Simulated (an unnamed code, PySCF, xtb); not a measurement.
Dimer: CH4O (SMILES CO) (first 6 atoms) with CH4O (SMILES CO); geometry from B3LYP-D3(BJ)/def2-TZVP.
(charge 0, multiplicity 1):
```xyz
12

C      0.680     0.154    -0.061
O     -0.514     0.212     0.724
H      1.018    -0.875    -0.207
H      1.443     0.695     0.495
H      0.540     0.636    -1.032
H     -1.213    -0.271     0.271
C      0.489     0.178     4.159
O      0.388    -0.858     3.201
H      1.088     1.023     3.797
H      0.983    -0.235     5.039
H     -0.493     0.559     4.465
H     -0.037    -0.500     2.406
```

Interaction energies are E(AB) − E(A) − E(B) at the monomers' geometry in the complex; basis-set methods are counterpoise corrected.

Correlated levels freeze the cores. CBS(a, b) extrapolates the correlation energy as X⁻³ and adds the Hartree–Fock energy of set b. Rows in 6-31G* carry no dispersion term and start afresh at each structure (6-31G* with six Cartesian d functions).

Programs: unnamed code (Gaussian orbitals); PySCF for 6-31G* rows, the dispersion terms; xtb for the GFN methods. Values without a source in brackets are computed.

```json
[
 {"level": "GFN2-xTB", "interaction energy (meV)": "-207.2"},
 {"level": "BLYP/def2-TZVPPD", "interaction energy (meV)": "-167.8"},
 {"level": "B3LYP/6-31G*", "interaction energy (meV)": "(withheld)"},
 {"level": "PBE0/def2-TZVPPD", "interaction energy (meV)": "-222.6"},
 {"level": "BHLYP-D3(BJ)/def2-TZVPPD", "interaction energy (meV)": "(withheld)"},
 {"level": "wB97X-V/def2-TZVPPD", "interaction energy (meV)": "-248.7"},
 {"level": "MP2/aug-cc-pVDZ", "interaction energy (meV)": "-224.8"},
 {"level": "MP2/aug-cc-pVTZ", "interaction energy (meV)": "-242.2"},
 {"level": "MP2/CBS(aug-cc-pVDZ, aug-cc-pVTZ) + ΔCCSD(T)/aug-cc-pVDZ", "interaction energy (meV)": "-246.1"}
]
```

Complete the blanks.


- B3LYP/6-31G*, interaction energy (meV): -230.3
- BHLYP-D3(BJ)/def2-TZVPPD, interaction energy (meV): -268.4

The unnamed code is a quantum-chemistry and plane-wave program.
